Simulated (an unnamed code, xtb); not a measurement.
**C4H5F: which of these isomers lies lowest?**

2 of its isomers, all singlets with charge 0: A = `FC1=CCC1`; B = `FC1C=CC1`.

Shapes, held fixed at every level: PBE0-D4/def2-TZVP. Programs: unnamed code, xtb 6.7.1.

A:

```xyz
10

F     0.2682    0.4934    2.3235
C     0.1191    0.1146    1.0643
C    -0.0271   -1.0675    0.4773
C    -0.1079   -0.4134   -0.8868
C     0.0666    0.9590   -0.1620
H    -0.0728   -2.0924    0.8161
H     0.7050   -0.6575   -1.5746
H    -1.0638   -0.5221   -1.4046
H    -0.7874    1.6356   -0.2406
H     0.9832    1.4993   -0.4097
```

B:

```xyz
10

F    -1.7696    0.7001   -0.8186
C    -0.4133    0.5502   -0.6219
C     0.1447   -0.8338   -0.7833
C     0.6266   -0.8603    0.4607
C     0.0403    0.4726    0.8592
H     0.0873    1.3275   -1.2074
H     0.1873   -1.5099   -1.6278
H     1.2563   -1.5608    0.9969
H    -0.8078    0.4151    1.5440
H     0.7313    1.2481    1.2011
```

Electronic energies in kJ/mol, without zero-point or thermal terms.

```json
{"level": "GFN0-xTB", "kind": "semi-empirical", "B − A": "+0.3"}
{"level": "HF/def2-TZVPP", "kind": "Hartree–Fock", "B − A": "+2.2"}
{"level": "PBE-D4/def2-TZVPP", "kind": "GGA", "B − A": "+15.7"}
{"level": "B2PLYP/def2-TZVPP", "kind": "double hybrid", "B − A": "+9.3"}
{"level": "MP2/def2-SVP", "kind": "perturbation theory", "B − A": "+13.9"}
{"level": "MP2/def2-TZVPP", "kind": "perturbation theory", "B − A": "+11.0"}
{"level": "CCSD/def2-SVP", "kind": "coupled cluster or CI", "B − A": "+9.4"}
{"level": "CCSD(T)/def2-TZVPP", "kind": "coupled cluster or CI", "B − A": "+8.4"}
{"level": "CCSD(T)/CBS estimate", "kind": "coupled cluster or CI", "B − A": "+6.4"}
```

The highest level, CCSD(T)/CBS estimate, puts A lowest of these. All levels agree on that, though GFN0-xTB by under 2 kJ/mol. The B − A difference spans +0.3 to +15.7 kJ/mol over the levels. The CBS estimate extrapolates MP2 from def2-TZVPP and def2-QZVPP and adds CCSD(T) − MP2 in the triple-zeta set, cores frozen.

Cost, on AMD EPYC 7571 or Intel Xeon Platinum 8375C (Ice Lake), where recorded: CCSD(T)/def2-SVP single point in the unnamed code (2 runs, 10 atoms), 6.5 to 11 s each on 2 threads; MP2/def2-QZVPP single point in the unnamed code (2 runs, 10 atoms), 34 to 51 s each on 2 threads; PBE0-D4/def2-TZVP vibrational analysis in the unnamed code (2 runs, 10 atoms), 3.6 to 5 min each on 2 threads. The times give a sense of scale, and aren't a controlled comparison. Some hosts were shared, and the unnamed code was a development build.
